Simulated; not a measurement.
Species: tert-butylsilane, C4H12Si, charge 0, multiplicity 1. SMILES: CC(C)(C)[SiH3]
Coordinates optimised at B3LYP-D3(BJ)/def2-TZVP:
```xyz
17

C      0.6025    -1.5649    -0.2662
C     -0.2157    -0.3044     0.0503
C     -1.4291    -0.2278    -0.8881
C     -0.6939    -0.3524     1.5090
Si     0.8713     1.2293    -0.2033
H      0.9559    -1.5688    -1.2997
H      1.4732    -1.6565     0.3870
H     -0.0124    -2.4598    -0.1241
H     -1.1275    -0.1976    -1.9375
H     -2.0670    -1.1076    -0.7530
H     -2.0397     0.6556    -0.6883
H     -1.3235    -1.2337     1.6711
H      0.1438    -0.4131     2.2074
H     -1.2858     0.5277     1.7698
H      2.0529     1.1790     0.6940
H      1.3469     1.2987    -1.6079
H      0.1020     2.4630     0.0968
```
Charge 0, spin multiplicity 1.


Quantity: enthalpy of formation at 298 K (from the atomisation energy, B3LYP-D3(BJ)/def2-TZVP harmonic zero-point and thermal terms from the program, and the atoms' enthalpies of formation in the G2/97 table, which holds older values for B and Si; no spin-orbit terms, and no core term in the frozen-core levels), in kcal/mol. Correlated levels leave the core frozen unless marked. Open shells are spin-unrestricted. Spin-orbit coupling is left out. No relativistic terms. The coupled-cluster limit lacks core correlation, which all-electron functionals hold. Basis-set limits of correlation are two-point, X^-3; Hartree-Fock from the larger set.

```json
[
 {"level": "HF/6-31G", "program": "unnamed code", "enthalpy of formation at 298 K (kcal/mol)": "399.6"},
 {"level": "PBE/def2-TZVPD", "program": "unnamed code", "enthalpy of formation at 298 K (kcal/mol)": "-22.3"}
]
```

Estimate the value at CCSD(T)/CBS(cc-pV(T+d)Z,cc-pV(Q+d)Z) as computed with an electronic-structure code.

-19.6 kcal/mol, so PBE/def2-TZVPD differs from it by -2.7 kcal/mol.
